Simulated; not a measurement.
Width of the whole s-p valence band of grey tin (α-Sn) at several levels of theory

Task: Put these levels in order of the width of the whole s-p valence band that they give for grey tin (α-Sn), smallest first: Hartree–Fock, LDA, PBE0, rVV10, r²SCAN+rVV10. rVV10 and r²SCAN+rVV10 are taken at their own relaxed cells (37.36 and 34.84 Å³/atom), the others at the measured cell (34.06 Å³/atom).

Result: rVV10 (10.17 eV), LDA (10.77 eV), r²SCAN+rVV10 (11.01 eV), PBE0 (11.98 eV), Hartree–Fock (15.30 eV)

A larger cell narrows the valence band, so rVV10's place below LDA may come wholly from its larger cell: these values don't show how the two functionals would rank at one cell.

Widths are read from band energies on the run's k points.  Values are at the measured cell; rVV10 at the level's own relaxed cell; r²SCAN+rVV10 at the level's own equilibrium cell. Cutoffs and k meshes differ between the levels. The program's density-functional and Hartree–Fock values are scalar-relativistic unless marked +SOC, with PAW data made under PBE.
